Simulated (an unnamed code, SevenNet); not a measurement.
# Se (R-3, No. 148): lattice constant a by level of theory

No measured value is used here.

```
level (code)            value (Å)
---------------------  ----------
SevenNet-0                 12.117
LDA (unnamed code)               10.600
PBE (unnamed code)           (withheld)
PBE-D4 (unnamed code)            10.865
r²SCAN-D4 (unnamed code)     (withheld)
r²SCAN+rVV10 (unnamed code)      11.251
```

Question: Complete the blanks.

Answer: 
- PBE (unnamed code), value (Å): 11.048
- r²SCAN-D4 (unnamed code), value (Å): 11.286

LDA: LDA has no dispersion term either, though it tends to give short spacings of layers, chains or molecules. PBE: the cell comes from a level without a dispersion term, which matters for the spacing of layers, chains or molecules. The unnamed code's density-functional and Hartree–Fock values are scalar-relativistic unless marked +SOC, with PAW data made under PBE.

Machine-learned potentials (SevenNet-0) are trained on DFT data: a solid inside that data is no test of them.
